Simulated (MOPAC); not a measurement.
**C4H6O (3-butenal): PM6-DH+**

What is the adiabatic ionisation energy of C4H6O (3-butenal) at PM6-DH+? 

The calculation is run with MOPAC 23.2.5.

13 further runs of the same task are left out: 1 that didn't finish, 12 set aside as unsound or not needed.

### Step 1. The structure to begin with

C4H6O: 11 atoms, total charge 0, spin state singlet. SMILES: `C=CCC=O`. All atoms were displaced at random from a relaxed shape. The run starts from this shape.

Bond lengths: C1–C2 1.332 Å, C2–C3 1.501 Å, C3–C4 1.505 Å, C4–O5 1.208 Å, C1–H6 1.083 Å, C1–H7 1.074 Å, C2–H8 1.092 Å, C3–H9 1.075 Å, C3–H10 1.100 Å, C4–H11 1.111 Å. Some angles: C1–C2–C3 125.4°, C2–C3–C4 111.9°, C3–C4–O5 123.7°, C1–C2–H8 118.1°, C3–C2–H8 116.5°, C2–C1–H6 122.0°, C2–C1–H7 120.9°, C2–C3–H9 108.3°, C2–C3–H10 110.2°, C4–C3–H9 107.4°.

### Step 2. A structure relaxation at PM6-DH+

c4h6o.mop

```
PM6-DH+ MULLIK EF SINGLET GNORM=0.05 CYCLES=300 DISP GRADIENTS AUX(PRECISION=6) THREADS=1
PM6-DH+ optimise

C     -1.820286    -0.382855    -0.119377
C     -0.550308    -0.606078     0.215225
C      0.648033    -0.041506    -0.491602
C      1.478666     0.824251     0.417507
O      1.860413     1.932663     0.124337
H     -2.645099    -0.801192     0.444154
H     -2.069022     0.239263    -0.958991
H     -0.351406    -1.214854     1.099752
H      1.267710    -0.859694    -0.811034
H      0.332838     0.535593    -1.373283
H      1.721228     0.388169     1.409611
```

Command:

```sh
$ mopac c4h6o.mop
```

c4h6o.out:

```text
MOPAC v23.2.5
PM6-DH+ CALCULATION RESULTS
[...]
 *  GNORM      - EXIT WHEN GRADIENT NORM DROPS BELOW 0.050
[...]
           Empirical Formula: C4 H6 O  =    11 atoms
      MOLECULAR POINT GROUP   :   C1
[...]
 CYCLE:     1 TIME:   0.004 TIME LEFT:  2.00D  GRAD.:    43.962 HEAT: -18.48074
[...]
 CYCLE:   115 TIME:   0.004 TIME LEFT:  2.00D  GRAD.:     0.041 HEAT: -20.41648
[...]
     SCF FIELD WAS ACHIEVED
[...]
                              SUM =        -20.41648 KCAL/MOL = FINAL HEAT OF FORMATION
          TOTAL ENERGY            =       -862.05993 EV
          ELECTRONIC ENERGY       =      -2856.43924 EV
          CORE-CORE REPULSION     =       1994.37931 EV
          COSMO AREA              =        117.19 SQUARE ANGSTROMS
          COSMO VOLUME            =        101.44 CUBIC ANGSTROMS
          GRADIENT NORM           =          0.04080          =       0.01230 PER ATOM
          IONIZATION POTENTIAL    =         10.116907 EV
          HOMO LUMO ENERGIES (EV) =        -10.117  0.304
          NO. OF FILLED LEVELS    =         14
          MOLECULAR WEIGHT        =         70.0908         POINT GROUP:  C1
[...]
                             CARTESIAN COORDINATES
   1    C       -1.832699109    -0.544080160    -0.091512575
   2    C       -0.539275246    -0.634853638     0.208857150
   3    C        0.530074640     0.146023245    -0.487150900
   4    C        1.336890026     1.008794749     0.458301575
   5    O        2.330373179     1.594629640     0.092957476
   6    H       -2.597642463    -1.121314776     0.409172680
   7    H       -2.232270393     0.105641359    -0.857172804
   8    H       -0.176687269    -1.308148378     0.988984747
   9    H        1.211490182    -0.544677411    -1.035704968
  10    H        0.115865277     0.794519030    -1.292525612
  11    H        0.964458524     1.079536089     1.492078236
           Empirical Formula: C4 H6 O  =    11 atoms
[...]
              NET ATOMIC CHARGES AND DIPOLE CONTRIBUTIONS
  ATOM NO.   TYPE          CHARGE      No. of ELECS.   s-Pop       p-Pop
    1          C          -0.355484        4.3555     1.12012     3.23536
    2          C          -0.065924        4.0659     1.10282     2.96310
    3          C          -0.471131        4.4711     1.10606     3.36507
    4          C           0.419910        3.5801     1.13377     2.44632
    5          O          -0.463702        6.4637     1.85184     4.61186
    6          H           0.156279        0.8437     0.84372
    7          H           0.155785        0.8442     0.84422
    8          H           0.135919        0.8641     0.86408
    9          H           0.195535        0.8045     0.80446
   10          H           0.192892        0.8071     0.80711
   11          H           0.099920        0.9001     0.90008
 DIPOLE           X         Y         Z       TOTAL
 POINT-CHG.    -2.421    -1.591     0.767     2.997
 HYBRID         0.112     0.053    -0.303     0.327
 SUM           -2.309    -1.539     0.464     2.813
[...]
 * JOB ENDED NORMALLY *
[...]
```

It took 0.63 s on 1 thread of Intel Xeon Platinum 8259CL at 2.50GHz (Skylake/Cascade Lake), shared host.

Steps, from the record of the run:

| step | energy from the first frame kept (eV) | largest force (eV/Å) |
| --- | --- | --- |
| 0 | 0.0000 | 1.1100 |
| 5 | -0.0615 | 0.3930 |
| 10 | -0.0669 | 0.0692 |
| 15 | -0.0677 | 0.0564 |
| 20 | -0.0697 | 0.0599 |
| 25 | -0.0709 | 0.0358 |
| 30 | -0.0735 | 0.0415 |
| 35 | -0.0766 | 0.0609 |
| 40 | -0.0785 | 0.0433 |
| 45 | -0.0812 | 0.2352 |
| 50 | -0.0826 | 0.0320 |
| 55 | -0.0832 | 0.0110 |
| 60 | -0.0835 | 0.1145 |
| 65 | -0.0836 | 0.0067 |
| 70 | -0.0837 | 0.0111 |
| 75 | -0.0837 | 0.0165 |
| 80 | -0.0837 | 0.0036 |
| 85 | -0.0838 | 0.0847 |
| 90 | -0.0839 | 0.0031 |
| 95 | -0.0834 | 0.2308 |
| 100 | -0.0839 | 0.0178 |
| 105 | -0.0839 | 0.0311 |
| 110 | -0.0839 | 0.0114 |
| 114 | -0.0839 | 0.0013 |

After the run. Bond lengths: C1–C2 1.331 Å, C2–C3 1.496 Å, C3–C4 1.513 Å, C4–O5 1.210 Å, C1–H6 1.081 Å, C1–H7 1.081 Å, C2–H8 1.092 Å, C3–H9 1.115 Å, C3–H10 1.114 Å, C4–H11 1.101 Å. Some angles: C1–C2–C3 123.6°, C2–C3–C4 112.8°, C3–C4–O5 121.7°, C1–C2–H8 121.7°, C3–C2–H8 114.6°, C2–C1–H6 123.1°, C2–C1–H7 124.1°, C2–C3–H9 110.0°, C2–C3–H10 112.0°, C4–C3–H9 109.6°.

### Step 3. The doublet cation: a structure relaxation at PM6-DH+

calc.mop

```
PM6-DH+ DISP CHARGE=1 CYCLES=300 DOUBLET UHF GNORM=0.05 AUX(PRECISION=6) T=10M THREADS=1
C4H6O

C -1.832699 1 -0.544080 1 -0.091513 1
C -0.539275 1 -0.634854 1 0.208857 1
C 0.530075 1 0.146023 1 -0.487151 1
C 1.336890 1 1.008795 1 0.458302 1
O 2.330373 1 1.594630 1 0.092957 1
H -2.597642 1 -1.121315 1 0.409173 1
H -2.232270 1 0.105641 1 -0.857173 1
H -0.176687 1 -1.308148 1 0.988985 1
H 1.211490 1 -0.544677 1 -1.035705 1
H 0.115865 1 0.794519 1 -1.292526 1
H 0.964459 1 1.079536 1 1.492078 1
```

Command:

```sh
$ mopac calc.mop
```

calc.out:

```text
MOPAC v23.2.5
PM6-DH+ CALCULATION RESULTS
[...]
 *  GNORM      - EXIT WHEN GRADIENT NORM DROPS BELOW 0.050
[...]
           Empirical Formula: C4 H6 O  =    11 atoms
      MOLECULAR POINT GROUP   :   C1
[...]
 CYCLE:     1 TIME:   0.008 TIME LEFT: 10.00M  GRAD.:    35.153 HEAT:  200.9667
[...]
 CYCLE:   298 TIME:   0.008 TIME LEFT:  9.96M  GRAD.:     0.037 HEAT:  197.8440
[...]
     SCF FIELD WAS ACHIEVED
[...]
                              SUM =        197.84399 KCAL/MOL = FINAL HEAT OF FORMATION
          TOTAL ENERGY            =       -852.59155 EV
          ELECTRONIC ENERGY       =      -2871.99666 EV
          CORE-CORE REPULSION     =       2019.40510 EV
          COSMO AREA              =        116.50 SQUARE ANGSTROMS
          COSMO VOLUME            =        103.13 CUBIC ANGSTROMS
          GRADIENT NORM           =          0.03690          =       0.01113 PER ATOM
          IONIZATION POTENTIAL    =         15.689393 EV
          ALPHA SOMO LUMO (EV)    =        -15.869 -5.872
          BETA  SOMO LUMO (EV)    =        -15.689 -8.508
          NO. OF ALPHA ELECTRONS  =         14
          NO. OF BETA  ELECTRONS  =         13
          MOLECULAR WEIGHT        =         70.0908         POINT GROUP:  C1
[...]
              NET ATOMIC CHARGES AND DIPOLE CONTRIBUTIONS
  ATOM NO.   TYPE          CHARGE      No. of ELECS.   s-Pop       p-Pop
    1          C          -0.093681        4.0937     1.16752     2.92616
    2          C          -0.052820        4.0528     1.12601     2.92681
    3          C          -0.366062        4.3661     1.14457     3.22149
    4          C           0.333189        3.6668     1.19590     2.47091
    5          O          -0.060571        6.0606     1.85358     4.20699
    6          H           0.194933        0.8051     0.80507
    7          H           0.183647        0.8164     0.81635
    8          H           0.192893        0.8071     0.80711
    9          H           0.221974        0.7780     0.77803
   10          H           0.217750        0.7823     0.78225
   11          H           0.228748        0.7713     0.77125
 DIPOLE           X         Y         Z       TOTAL
 POINT-CHG.     0.469    -2.083     0.822     2.288
 HYBRID        -0.044     0.291    -0.177     0.344
 SUM            0.425    -1.792     0.645     1.951
[...]
                    (S**2)  =    0.844774
[...]
 * JOB ENDED NORMALLY *
[...]
```

Wall time 2.6 s (1 thread of Intel Xeon Platinum 8259CL at 2.50GHz (Skylake/Cascade Lake), shared host).

Step by step:

| step | energy from the first frame kept (eV) | largest force (eV/Å) |
| --- | --- | --- |
| 0 | 0.0000 | 0.7849 |
| 12 | -0.0384 | 0.0458 |
| 24 | -0.0501 | 0.0586 |
| 36 | -0.0533 | 0.0113 |
| 48 | -0.0535 | 0.0470 |
| 60 | -0.0544 | 0.1488 |
| 72 | -0.0631 | 0.1418 |
| 84 | -0.0765 | 0.2755 |
| 96 | -0.0900 | 0.0584 |
| 108 | -0.1002 | 0.1520 |
| 120 | -0.1032 | 0.4086 |
| 132 | -0.1222 | 0.4905 |
| 144 | -0.1308 | 0.0199 |
| 156 | -0.1327 | 0.0360 |
| 168 | -0.1336 | 0.0155 |
| 180 | -0.1343 | 0.0143 |
| 192 | -0.1346 | 0.0584 |
| 204 | -0.1352 | 0.0111 |
| 216 | -0.1352 | 0.0069 |
| 228 | -0.1352 | 0.0040 |
| 240 | -0.1352 | 0.0040 |
| 252 | -0.1352 | 0.0154 |
| 264 | -0.1353 | 0.0063 |
| 276 | -0.1354 | 0.0152 |
| 288 | -0.1351 | 0.1353 |
| 297 | -0.1354 | 0.0008 |

After the run. Bond lengths: C1–C2 1.378 Å, C2–C3 1.434 Å, C3–C4 1.668 Å, C4–O5 1.177 Å, C1–H6 1.093 Å, C1–H7 1.090 Å, C2–H8 1.105 Å, C3–H9 1.115 Å, C3–H10 1.115 Å, C4–H11 1.101 Å. Some angles: C1–C2–C3 122.8°, C2–C3–C4 107.9°, C3–C4–O5 116.6°, C1–C2–H8 119.6°, C3–C2–H8 117.6°, C2–C1–H6 122.2°, C2–C1–H7 123.9°, C2–C3–H9 115.2°, C2–C3–H10 116.2°, C4–C3–H9 103.6°.

### Step 4. Outcome

At PM6-DH+:

```
                                                               quantity           value
                                run 1, PM6-DH+: total energy at the end    -31.68012 Eh
                                          run 1, PM6-DH+: dipole moment          2.81 D
                                            run 1, PM6-DH+: HOMO energy       -10.12 eV
                                            run 1, PM6-DH+: LUMO energy         0.30 eV
                                          run 1, PM6-DH+: HOMO–LUMO gap        10.42 eV
                                      run 1, PM6-DH+: dispersion energy    -2.08 kJ/mol
                                      run 1, PM6-DH+: heat of formation  -20.4 kcal/mol
                                doublet cation: total energy at the end    -31.33216 Eh
                             doublet cation: HOMO energy (over α and β)       -15.69 eV
                             doublet cation: LUMO energy (over α and β)        -8.51 eV
                                      doublet cation: dispersion energy    -2.43 kJ/mol
                                      doublet cation: heat of formation  197.8 kcal/mol
                                                   doublet cation: ⟨S²⟩           0.845
adiabatic ionisation energy (to the doublet cation, no zero-point term)        9.465 eV
```

In words: The adiabatic ionisation energy (to the doublet cation, no zero-point term) is 9.46 eV (218 kcal/mol). The optimisation (run 1, PM6-DH+) took 114 steps and changed the energy by -0.084 eV. The optimisation (doublet cation) took 297 steps and changed the energy by -0.135 eV.
